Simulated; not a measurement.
Input for the program: R-wB97M-V/def2-TZVPPD on CH4 (SMILES C) with ghost functions, monomers drawn apart or pushed together. Files ending in .json are basis or fitting sets from the Basis Set Exchange.

Input:
```yaml
crystal:
  periodic: [false, false, false]
  atoms:
    - {symbol: C, position_ang: [0.55437547, -0.18411797, 4.56540182]}
    - {symbol: H, position_ang: [0.72663170, -0.72543171, 5.49433428]}
    - {symbol: H, position_ang: [1.02376283, 0.79759046, 4.63767825]}
    - {symbol: H, position_ang: [0.98692160, -0.73797655, 3.73343854]}
    - {symbol: H, position_ang: [-0.52045337, -0.07254508, 4.41852420]}
basis:
  gaussian:
    orbitals: def2-TZVPPD.json
    ghost_atoms:
      - {symbol: O, position_ang: [1.00359382, -0.95433350, -0.00968551]}
      - {symbol: Ge, position_ang: [-0.47690790, 0.02248636, -0.24237354]}
      - {symbol: O, position_ang: [-0.30372657, 1.59505425, 0.58343886]}
      - {symbol: H, position_ang: [1.78806361, -0.53920456, -0.38303570]}
      - {symbol: H, position_ang: [-0.67766233, 0.40253068, -1.71474951]}
      - {symbol: H, position_ang: [-1.57730660, -0.84070289, 0.38618405]}
      - {symbol: H, position_ang: [-0.19935862, 1.50038717, 1.53632849]}
hamiltonian:
  xc: {name: wB97M-V}
scf: {lower_state_search: off}
```

Program output:

```
WARN dft: RAYON_NUM_THREADS=1 ignored (pool sized by the plan → 1); use --threads N
Functional definition: wB97M-V
these checks for a lower state are left out or cut short: stability, starts, cluster_reference, orbital_swaps, neighbouring_geometries, increment
integrals: 0.35 GiB planned
1350 factors; their error is unknown
integrals: 0.39 GiB planned
417 factors; integrals over basis functions are off by at most 3.3e-5 eV
mean field: 1.57 GiB planned
mean field evaluation 1: about -1099.4800 eV, gradient 3.4e1 eV
mean field evaluation 2: about -1100.6556 eV, gradient 2.3e1 eV
mean field evaluation 4: about -1101.8752 eV, gradient 1.1e-1 eV
mean field evaluation 8: about -1101.8666 eV, gradient 4.0e-2 eV
mean field -1101.86664797 eV, -40.4928524408 hartree, gradient 6.4e-6 eV, S^2 0.000000; 0 other end points of the search recorded, 0 dependent functions left out
reference -1101.86668739 eV, -40.4928538897 hartree; 5, 5 occupied and 302, 302 virtual orbitals, 1350 factors
Total energy: -1101.86668739 eV, -40.4928538897 hartree
Checks for a lower state left out: stability, starts, cluster_reference, orbital_swaps, neighbouring_geometries, increment
```

Self-consistency was reached.

Cost: very roughly 10 core-seconds.
